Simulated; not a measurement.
Input (B97M-V/def2-TZVPD):

Input:
```yaml
crystal:
  periodic: [false, false, false]
  atoms:
    - {symbol: O, position_ang: [-1.66114469, 0.13057589, 0.03706797]}
    - {symbol: C, position_ang: [-0.58344504, -0.40829064, -0.06362926]}
    - {symbol: S, position_ang: [1.04936424, 0.08782104, 0.00532698]}
basis:
  gaussian:
    orbitals: def2-TZVPD
hamiltonian:
  xc: {name: B97M-V}
total_charge: -1
magnetization: {spin_polarized: true, initial_magnetization: 1}
output: {forces: true}
```

Output:

```
WARN dft: RAYON_NUM_THREADS=1 ignored (pool sized by the plan → 1); use --threads N
Functional definition: B97M-V
integrals: 0.04 GiB planned
651 factors; their error is unknown
mean field: 0.50 GiB planned
mean field evaluation 1: about -13917.5481 eV, gradient 7.9e0 eV
mean field evaluation 2: about -13914.7084 eV, gradient 2.4e1 eV
mean field evaluation 4: about -13918.0005 eV, gradient 1.2e0 eV
mean field evaluation 8: about -13918.0064 eV, gradient 1.2e-1 eV
mean field evaluation 16: about -13918.0065 eV, gradient 8.9e-5 eV
mean field -13918.00650227 eV, -511.4773049947 hartree, gradient 8.9e-5 eV, S^2 0.755125; 1 other end points of the search recorded, 0 dependent functions left out
the calculation of the forces begins
reference -13918.00655913 eV, -511.4773070844 hartree; 16, 15 occupied and 107, 108 virtual orbitals, 651 factors
Total energy: -13918.00655913 eV, -511.4773070844 hartree
Atom 0 at    -1.661145     0.130576     0.037068 Å, force     0.512414    -0.334012    -0.061009 eV/Å
Atom 1 at    -0.583445    -0.408291    -0.063629 Å, force    -0.094113     0.512455     0.087340 eV/Å
Atom 2 at     1.049364     0.087821     0.005327 Å, force    -0.418301    -0.178444    -0.026332 eV/Å
Dipole moment:    -0.103013    -0.045196    -0.006696 e Å
```
